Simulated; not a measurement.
Zn3P2 (P4₂/nmc, No. 137), treated with PBE (PAW).

Numerical settings: plane-wave cutoff 520 eV, scalar-relativistic PAW data made under PBE.

Computed at the level's own relaxed cell.

Task: Estimate the lattice parameter a and lattice parameter c that the calculation returns.

Result: 
lattice parameter a: 8.114 Å
lattice parameter c: 11.445 Å

Note: the relaxation could not lower the start's symmetry, so the cell can be a saddle point above a distorted one.
